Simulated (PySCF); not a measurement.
Task: What does the GFN2-xTB structure of `CCC(=O)NC` (N-methylpropionamide) look like in three dimensions?

Result: 
```xyz
15
C4H9NO angstrom
C     -2.398    0.337   -0.242
C     -1.147   -0.496   -0.485
C      0.115    0.276   -0.125
O      0.120    1.407    0.305
N      1.252   -0.434   -0.332
C      2.563    0.099   -0.055
H     -3.291   -0.233   -0.486
H     -2.373    1.236   -0.853
H     -2.444    0.642    0.800
H     -1.086   -0.789   -1.536
H     -1.179   -1.408    0.118
H      1.195   -1.371   -0.697
H      3.083   -0.512    0.685
H      3.163    0.150   -0.965
H      2.423    1.104    0.340
```

Orientation and origin are arbitrary. Atoms count from 1 in this order. Of the pairs four or more bonds apart, O4···H15 is among the closest relative to their van der Waals radii: 2.32 Å, 85 % of the sum of Bondi's values. N5 (amide nitrogen) is planar (angles 122.6°, 119.7° and 117.7°, sum 360.0°, 0.00 Å off the plane of its three neighbours). The 2 C–N bonds span 1.356 Å (C3–N5, drawn single) to 1.442 Å (N5–C6, drawn single), a spread of 0.086 Å. The 6 heavy atoms lie in one plane (0.001 Å rms).

Bonds between heavy atoms (Å): C1–C2 1.522, C2–C3 1.523, C3=O4 1.211, C3–N5 1.356, N5–C6 1.442.

Computed geometry: GFN2-xTB, gas phase.

Point group: Cs (tolerance 0.08 Å). No frequency check. The numbers are those of one conformer (C1–C2–C3–O4 0°, C2–C3–N5–C6 180°).

The PBE0/pcSseg-1 NMR shielding run behind this (15 atoms in its input) took 11 s on one thread (processor not recorded).
